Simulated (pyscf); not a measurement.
HN=Hf(Cl)–Cl + HCl → HN=Hf(Cl)–Cl + HCl (four-centre exchange; singlet surface; Cl–Hf, Cl–H broken, Cl–Hf, Cl–H formed). PySCF, gas phase, ωB97X-D3(BJ)/def2-SVP geometries. Energies in eV from the separated reactants.

| level | barrier | reaction energy |
|---|---|---|
| ωB97X-D3(BJ)/def2-TZVP | -0.80 | 0.00 |
| B3LYP-D3(BJ)/def2-TZVP | -0.70 | 0.00 |
| PBE0-D3(BJ)/def2-TZVP | -0.78 | 0.00 |
| M06-2X/def2-TZVP | -0.70 | 0.00 |
| ωB97M-D3(BJ)/def2-TZVP | -0.59 | 0.00 |
| HF/def2-TZVP | 0.01 | 0.00 |

On the reactant side the descent ends in an adduct with a Cl–Hf contact, 0.95 eV under the separated species and 0.15 eV under the saddle at ωB97X-D3(BJ)/def2-TZVP. On the product side the descent ends in an adduct with a Cl–Hf contact, 0.95 eV under the separated species and 0.15 eV under the saddle at ωB97X-D3(BJ)/def2-TZVP. At ωB97X-D3(BJ), B3LYP-D3(BJ), PBE0-D3(BJ), M06-2X, ωB97M-D3(BJ) the saddle lies under the separated reactants, which points to a path from their complex (located at ωB97X-D3(BJ) alone). At ωB97X-D3(BJ), B3LYP-D3(BJ), PBE0-D3(BJ), M06-2X, ωB97M-D3(BJ) the saddle lies under the separated products, which points to a path from their complex (located at ωB97X-D3(BJ) alone). What is counted as formed (Cl–Hf) is already present as a longer contact in the reactant adduct; forming that adduct is a step of its own. What is counted as broken (Cl–Hf) persists as a longer contact in the product adduct; parting that adduct is a step of its own. One saddle was located; it need not be the lowest between these sides. Elements past Kr carry the def2 core potentials, without spin-orbit coupling.
